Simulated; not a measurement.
Species: C$_{7}$H$_{14}$, charge 0, multiplicity 1. SMILES: C1CCCCCC1
Structure (B3LYP-D3(BJ)/def2-TZVP minimum search):
```xyz
21

C      0.2231     1.6788     0.2819
C     -1.0111     0.9383     0.8079
C     -1.6090    -0.0474    -0.2037
C     -0.9875    -1.4515    -0.2277
C      0.5351    -1.5312    -0.0440
C      1.3561    -0.4312    -0.7283
C      1.4919     0.8420     0.1136
H      0.4519     2.5136     0.9511
H     -0.0390     2.1277    -0.6831
H     -0.7742     0.4254     1.7464
H     -1.7694     1.6856     1.0562
H     -2.6801    -0.1588    -0.0159
H     -1.5306     0.4030    -1.1980
H     -1.4532    -2.0621     0.5515
H     -1.2584    -1.9235    -1.1768
H      0.7747    -1.5140     1.0237
H      0.8646    -2.5097    -0.4027
H      0.9321    -0.1933    -1.7100
H      2.3617    -0.8150    -0.9197
H      1.8630     0.5533     1.1037
H      2.2652     1.4801    -0.3246
```

PBE beside other levels, property by property. Valence correlation only, unless marked. UHF or UKS for open shells. No spin-orbit coupling. No relativistic terms. Basis-set limits of correlation are two-point, X^-3; Hartree-Fock from the larger set. The bracket is a focal-point correction in the basis named. Rows marked 298 K are enthalpies with B3LYP-D3(BJ) harmonic zero-point and thermal terms. Enthalpies of formation rest on the atoms' values in the G2/97 table (older ones for B and Si), with no core term in the frozen-core levels. Frequencies are from the program. The coupled-cluster column is a level with limits of its own: (a) RI-MP2/CBS(aug-cc-pVTZ,aug-cc-pVQZ)+[CCSD(T)-MP2]/aug-cc-pVTZ; (b) RI-MP2/CBS(cc-pVTZ,cc-pVQZ)+[CCSD(T)-MP2]/cc-pVTZ.

```tsv
property	HSE06/def2-TZVPD	wB97M-V/def2-TZVPD	CCSD(T)/cc-pVTZ	coupled cluster	measured
C-H bond dissociation enthalpy, 298 K, to [CH]1CCCCCC1 + H atom (kcal/mol)	93.0	97.4	97.5	98.9 (b)	-
enthalpy of formation at 298 K by atomisation (kcal/mol)	-35.2	-28.3	17.1	-25.0 (a)	-28.2
```

Measured values: CRC Handbook, as tabulated in the package chemicals; they hold spin-orbit effects, and any other conformers, which all levels lack, and core correlation, which the frozen-core levels lack. This is an older compilation, not checked against later work.

### Question
What does PBE/def2-TZVPD give for each property, and on which side of the measured value, or else of coupled cluster, does it fall?

### Answer

- C-H bond dissociation enthalpy, 298 K, to [CH]1CCCCCC1 + H atom: PBE lies 6.5 kcal/mol below coupled cluster; PBE gives 92.4 kcal/mol.
- enthalpy of formation at 298 K by atomisation: PBE lies 23.1 kcal/mol below the measured value; PBE gives -51.3 kcal/mol.
